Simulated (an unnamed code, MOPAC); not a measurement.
Molecule: trifluoromethane, CHF3 (charge 0, singlet). SMILES: FC(F)F

Atoms: C1, H2, F3, F4, F5. Bonds: C1-H2, C1-F3, C1-F4, C1-F5.

Bond lengths (Å) and angles (degrees) optimised at AM1 with MOPAC; HF/STO-3G with the unnamed code; HF/3-21G with the unnamed code; PBE/6-31G* with the unnamed code; B3LYP/LANL2DZ with the unnamed code; MP2/6-31G* with the unnamed code, each started from the B3LYP-D3(BJ)/def2-TZVP structure (unnamed code) of the last column. A row stands for all coordinates that are equal there. 6-31G* holds six Cartesian d functions. No wavenumbers were computed at HF/STO-3G, PBE/6-31G*, B3LYP/LANL2DZ, MP2/6-31G*, so these may be saddle points.

```csv
coordinate,AM1,HF/STO-3G,HF/3-21G,PBE/6-31G*,B3LYP/LANL2DZ,MP2/6-31G*,B3LYP-D3(BJ)/def2-TZVP
C1-H2,1.130,1.119,1.066,1.104,1.091,1.089,1.090
C1-F3,1.368,1.371,1.345,1.352,1.393,1.344,1.340
F3-C1-F4,105.7,108.6,108.3,108.6,108.1,108.5,108.5
H2-C1-F3,113.0,110.3,110.6,110.3,110.8,110.5,110.4
```

Mean signed difference of all 4 bond lengths from B3LYP-D3(BJ)/def2-TZVP: AM1 0.030 Å, HF/STO-3G 0.030 Å, HF/3-21G -0.002 Å, PBE/6-31G* 0.012 Å, B3LYP/LANL2DZ 0.040 Å, MP2/6-31G* 0.003 Å.
